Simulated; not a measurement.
For antifluorite Na2Se, PBE (plane waves, PAW) gives:

- lattice parameter a = 6.849 Å
- bulk modulus = 23.9 GPa
- cohesive energy = 2.67 eV/atom
- band gap at the measured cell = 2.04 eV
- enthalpy of formation = -1.073 eV/atom

What does r²SCAN (PAW) give for the same quantities?


- lattice constant a: 6.783 Å (decreases by 1.0 %)
- bulk modulus: 26.2 GPa (rises by 9.6 %)
- cohesive energy: 2.83 eV/atom (rises by 0.16 eV/atom)
- band gap at the measured cell: 2.61 eV (grows by 0.57 eV)
- formation enthalpy: -1.265 eV/atom (moves by -0.192 eV/atom)

Changes are worked out from the printed values.

Unless a cell is named, each level is at its own relaxed cell (PBE 26.77, r²SCAN 26.00 Å³/atom).

Spin–orbit coupling is included only where a level's name says +SOC; with heavier elements it mostly lowers gaps and can invert bands. Density-functional gaps are differences of (generalised) Kohn–Sham levels.

Caveats: an element that serves as reference has a cell well above its measured volume (PBE, r²SCAN). The program's density-functional and Hartree–Fock values are scalar-relativistic unless marked +SOC, with PAW data made under PBE.
